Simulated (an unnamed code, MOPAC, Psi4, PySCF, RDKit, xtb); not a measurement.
Complex: C2H4 (SMILES C=C) (first 6 atoms) with C2H2 (SMILES C#C); geometry from B3LYP-D3(BJ)/def2-TZVP, rigid monomers moved along the line of their centres of mass till C2···H9 is 3.19 Å.
(charge 0, multiplicity 1):
| atom | x (Å) | y (Å) | z (Å) |
|---|---|---|---|
| C | -0.3878 | -0.5642 | -0.4190 |
| C | 0.3435 | 0.5412 | -0.4330 |
| H | 0.0664 | -1.5477 | -0.4226 |
| H | -1.4705 | -0.5308 | -0.4056 |
| H | -0.1107 | 1.5247 | -0.4318 |
| H | 1.4262 | 0.5077 | -0.4487 |
| C | 0.0309 | 0.0153 | 3.7594 |
| C | 0.0462 | 0.0236 | 4.9568 |
| H | 0.0183 | 0.0066 | 2.6941 |
| H | 0.0588 | 0.0323 | 6.0192 |

```tsv
level	interaction energy (kJ/mol)	minus MP2/CBS(aug-cc-pVDZ, aug-cc-pVTZ) + ΔCCSD(T)/aug-cc-pVDZ	cost
MMFF94	-2.5	2.7	-
UFF	-2.3	2.9	-
GFN-FF	-2.9	2.3	-
AM1	-0.4	4.7	-
PM3	-1.6	3.6	-
PM6	-1.4	3.8	-
PM7	-3.1	2.1	-
GFN2-xTB	-4.2	1.0	-
HF/STO-3G (no counterpoise)	-1.3	3.9	-
HF/3-21G (no counterpoise)	-7.8	-2.7	-
HF/6-31G*	-3.5	1.7	-
HF/6-31G* (no counterpoise)	-6.0	-0.8	-
HF/aug-cc-pVDZ	-3.0	2.2	-
HF/aug-cc-pVTZ	-3.0	2.2	-
PBE/def2-TZVPPD	-4.3	0.9	×1
PBE-D3(BJ)/def2-TZVPPD	-6.3	-1.1	×1
PBE-D4/def2-TZVPPD	-6.1	-0.9	×1
BP86/6-31G* (no counterpoise)	-4.8	0.4	-
r2SCAN/def2-TZVPPD	-4.1	1.1	×1
r2SCAN-D3(BJ)/def2-TZVPPD	-5.2	0.0	×1
r2SCAN-D4/def2-TZVPPD	-5.0	0.2	×1
B3LYP/3-21G (no counterpoise)	-7.7	-2.5	-
B3LYP/6-31G*	-3.7	1.5	-
B3LYP/6-31G* (no counterpoise)	-6.1	-0.9	-
B3LYP/6-311+G** (no counterpoise)	-3.1	2.1	-
B3LYP/def2-TZVPPD	-2.7	2.5	×1
B3LYP-D3(BJ)/def2-TZVPPD	-5.6	-0.4	×1
PBE0/def2-TZVPPD	-4.2	0.9	×1
PBE0-D3(BJ)/def2-TZVPPD	-6.2	-1.0	×1
PBE0-D4/def2-TZVPPD	-6.0	-0.8	×1
M06-2X/6-31G* (no counterpoise)	-6.9	-1.7	-
wB97M-V/def2-TZVPPD	-5.1	0.1	×3
MP2/6-31G* (no counterpoise)	-7.5	-2.4	-
MP2/aug-cc-pVDZ	-5.1	0.1	-
MP2/aug-cc-pVTZ	-5.5	-0.3	×1
SCS-MP2/aug-cc-pVTZ	-4.6	0.6	-
CCSD/aug-cc-pVDZ	-4.3	0.9	-
CCSD(T)/aug-cc-pVDZ	-4.7	0.5	×10
MP2/CBS(aug-cc-pVDZ, aug-cc-pVTZ) + ΔCCSD(T)/aug-cc-pVDZ	-5.2	0.0	×10
SAPT0/jun-cc-pV(D+d)Z	-5.3	-0.1	-
```

 The comparison column counts from a level with limits of its own.

The rows run from -7.8 (HF/3-21G (no counterpoise)) to -0.4 kJ/mol (AM1). In aug-cc-pVDZ the value moves HF -3.0, MP2 -5.1, CCSD -4.3, CCSD(T) -4.7, a shift of -1.7 from HF to CCSD(T). From aug-cc-pVDZ to aug-cc-pVTZ MP2 changes by -0.3. The dispersion term adds -2.0 in PBE-D3(BJ), -1.8 in PBE-D4, -1.1 in r2SCAN-D3(BJ). The 5 functionals in def2-TZVPPD without D3 or D4 span 2.4, from wB97M-V to B3LYP.

Counterpoise-corrected where a basis set is named; no monomer relaxation. Rows marked so take none. RDKit's UFF carries no charges.

Correlated levels freeze the cores. CBS: X⁻³ extrapolation of the correlation energy, Hartree–Fock from the larger set. Rows in 3-21G, 6-311+G**, 6-31G*, STO-3G carry no dispersion term and start afresh at each structure (6-31G* with six Cartesian d functions). MP2/6-31G* freezes PySCF's default core. The state that AM1, PM3, PM6, PM7 reach isn't checked; PM7 holds dispersion and hydrogen-bond terms.

The values were computed with the unnamed code (Gaussian orbitals); MOPAC for AM1, PM3, PM6, PM7 (differences of heats of formation); Psi4 for SAPT; PySCF for 3-21G rows, 6-311+G** rows, 6-31G* rows, STO-3G rows, the dispersion terms; RDKit for the force fields; xtb for the GFN methods.

Costs are rough ratios of core time to PBE/def2-TZVPPD (about 5 s over the structures, on one shared machine); a dash marks a level with no comparable run of its own.

The unnamed code is a quantum-chemistry and plane-wave program.
